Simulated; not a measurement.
Reaction (substitution at a C–C bond): `NC/C(O)=C\F` + NH₃ → `N/C(O)=C\F` + CH₃NH₂

Gas-phase electronic energies from the program, PBE0-D4/def2-TZVP geometries. CCSD(T)/CBS adds triple-zeta CCSD(T) − MP2 to the extrapolated MP2 energy (def2 sets, frozen cores). This one scheme is used for every species. Double bonds are as drawn, so ΔE can hold a change between cis and trans. Each species was taken in one conformer, which may not be the lowest.

```csv
species,CCSD(T)/CBS(def2) energy (Eh)
`NC/C(O)=C\F`,-347.39647
NH₃,-56.50880
`N/C(O)=C\F`,-308.14024
CH₃NH₂,-95.75281
```

Task: Work out ΔE.

Result: ΔE = (-308.14024) + (-95.75281) − (-347.39647) − (-56.50880) = 0.01222 Eh = +0.33 eV.

Largest T1 diagnostic among the species: 0.012.

In def2-TZVPP, CCSD(T) changes the Hartree–Fock value by +0.20 eV (the triples alone add +0.03 eV) and MP2 changes it by +0.22 eV. The D4 term adds +0.05 eV with B3LYP and +0.03 eV with PBE0; it sums over pairs of atoms, weighted by their polarisabilities, and B3LYP, whose exchange is more repulsive, gets the larger term.

B3LYP here is the variant with VWN-RPA as its local correlation; programs differ in this.

Wall times of runs on species here (4 to 12 atoms): PBE0-D4/def2-TZVPP single point (4 runs), 0.46 to 3.7 s each; CCSD(T)/def2-TZVPP single point (4 runs), 1.6 s to 4.6 min each. They ran on 2 to 4 threads of various AMD EPYC and Arm Neoverse processors (where recorded). Some hosts were shared, so the times are rough. The program was a development build.
